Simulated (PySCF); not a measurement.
# C₄H₁₁N: full NMR table

* Formula: C4H11N
* SMILES: CC(C)(C)N
* Degrees of unsaturation: 0
* Carbon signals: 2
* Proton signals: 2

Atom-mapped SMILES (the numbers label the heavy atoms): `[CH3:1][C:2]([CH3:3])([CH3:4])[NH2:5]`. Hydrogens are named by the atom that carries them.

Theoretical values (PySCF 2.14): GFN2-xTB structure, NMR shieldings at PBE0/pcSseg-1/GIAO. One conformer, fast rotation and ring inversion assumed for equivalent nuclei, no relativistic terms, no solvent model.

Chemical shifts δ = σref − σ; TMS for ¹H, ¹³C; NH3 for ¹⁵N, all at this level.

```tsv
carbon	δC, type	δH (multiplicity)	HMBC from (2–3 bonds)	span of the C tensor (ppm)
C1/C3/C4	34.4, CH3	1.14 (s)	H(C1)/H(C3)/H(C4)	51
C2	49.0, C	–	H(C1)/H(C3)/H(C4)	29
```

Other nuclei:
| atoms | nucleus | environment | δ (ppm) | σ (ppm) |
| --- | --- | --- | --- | --- |
| H(N5) | ¹H | hydrogen on an amine nitrogen | 0.62 | 31.09 |
| N5 | ¹⁵N | amine nitrogen | 73.9 | 193.8 |

- Carbon types of the structure: 1 × C, 3 × CH3, leaving 2 H on heteroatoms.
- δC 49.0: fully substituted sp3 carbon bonded to N; deshielded by the electronegative neighbour.
- δC 34.4: methyl carbon; a saturated carbon with 1 carbon neighbour and no heteroatom attached.
- δH 1.14: hydrogen on a methyl carbon.
- δH 0.62: hydrogen on an amine nitrogen; exchangeable, gas-phase position.

OH and NH positions are those of a molecule without intermolecular hydrogen bonds; in solution they move with solvent, concentration and temperature, and exchange usually removes their couplings. Shifts are as computed. Against solution values, carbons near 30 ppm lie about +3 ppm off and those near 130 ppm about +5 ppm. Of 246 compounds with measured shifts, 49 miss one by over three times the rms of a fit or turn the order of signals round; such compounds aren't used in these exercises. Experimental scales use liquid or dissolved standards, which lie at an offset from isolated NH3 (liquid NH3: subtract about 20 ppm).

The PBE0/pcSseg-1 NMR shielding run behind this (16 atoms in its input) took 9.5 s (wall time) on one thread (processor not recorded).
